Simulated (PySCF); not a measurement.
C3H9OS (charge +1).
Bonds: C1–S2, S2–C3, S2–C4, S2–O5 (double). Hydrogens: H6, H7, H8 on C1; H9, H10, H11 on C3; H12, H13, H14 on C4.

The geometry is computed with GFN2-xTB (gas phase).

Problem. Give the optimised bond lengths and angles.

Solution. 
| bond | length (Å) |
| --- | --- |
| C1–S2, S2–C3, S2–C4 | 1.798 |
| S2=O5 | 1.421 |
| C1–H6 and 8 like bonds | 1.086 |

Bonds in one row agree within 0.01 Å and their mean is given. A selection of angles:
| angle | degrees |
| --- | --- |
| S2–C1–H6 | 109.5 |
| H6–C1–H7 | 110.6 |
| H7–C1–H8 | 108.9 |
| C1–S2–C3 | 107.1 |
| C1–S2–O5 | 111.7 |

S2 (sulfur bonded to 3 C and O) is tetrahedral (angles from 107.1° to 111.7°). All 3 C–S bonds measure 1.798 Å.

Point group: C3v (tolerance 0.08 Å). No GFN2-xTB frequencies stand behind this structure, so it isn't proved a minimum.

The PBE0/pcSseg-1 NMR shielding run behind this (14 atoms in its input) needed 12 s of wall time on one thread (processor not recorded).
